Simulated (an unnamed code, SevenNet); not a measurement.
Polycrystal shear modulus (GPa) of 29 elemental solids other than molecular ones, computed with the machine-learned potential SevenNet-0 (trained on PBE and PBE+U data) and with r²SCAN (unnamed code, PAW). The set holds measured phases with no doubt noted on the run or the magnetic state but for the caveats below. 4 more of the class have both values but aren't in it, for one of these reasons: built or high-temperature cells, doubts on the run or the magnetic state, unlike cells, values of zero, layered or molecular crystals. Solids without a value at one level (not run, failed, or a magnetic order lost), or held back for tests, aren't counted.

All rows, in order of the shift (worked out from unrounded values):

```csv
solid,SevenNet-0,r²SCAN,shift (%)
bcc K,2.52,1.23,-51
fcc Sr,7.38,5.19,-30
fcc Pd,45.0,39.5,-12.1
bcc Li,5.14,5.01,-2.4
fcc Pt,47.6,52.0,+9.4
fcc Ca,6.97,9.46,+36
diamond-structure Si,50.6,68.6,+36
bcc Na,2.23,3.06,+37
fcc Cu,37.7,59.2,+57
fcc Al,22.4,35.5,+59
fcc Ag,15.7,29.8,+90
diamond,275,549,+100
fcc Pb,4.65,10.3,+121
hcp Mg,10.2,23.9,+134
fcc Rh,62.6,164,+162
hcp Sc,10.4,27.6,+166
fcc Au,7.81,22.7,+191
double-hcp La,4.37,13.8,+215
hcp Zn,14.8,52.7,+257
hcp Tc,40.8,146,+258
fcc Ir,64.1,239,+273
hcp Be,43.6,173,+296
hcp Re,38.5,181,+372
diamond-structure Ge,11.5,55.4,+380
hcp Os,55.1,281,+411
hcp Y,4.80,24.7,+416
hcp Ti,9.84,51.9,+427
hcp Cd,3.45,24.7,+614
hcp Zr,5.10,40.9,+702
```

The shift from SevenNet-0 to r²SCAN has a median of +162 %, and eight in ten lie between -4.4 % and +418 %; r²SCAN is the larger in 25 of 29. Each level is at its own cell, so the shift holds the change of volume too.

The unnamed code's runs of these crystals have no spin polarisation. A magnetic state wasn't tried for fcc Pd, hcp Sc, fcc Pt, hcp Ti, hcp Y, fcc Rh with meta-GGA or hybrid levels, which favour moments.

Spin–orbit coupling is left out, also for the solids with elements from indium on (fcc Pt, hcp Os, double-hcp La, fcc Ir, hcp Re, fcc Pb, fcc Au); its size isn't shown.

Each level is taken at its own relaxed cell. The unnamed code's density-functional and Hartree–Fock values are scalar-relativistic unless marked +SOC, with PAW data made under PBE.
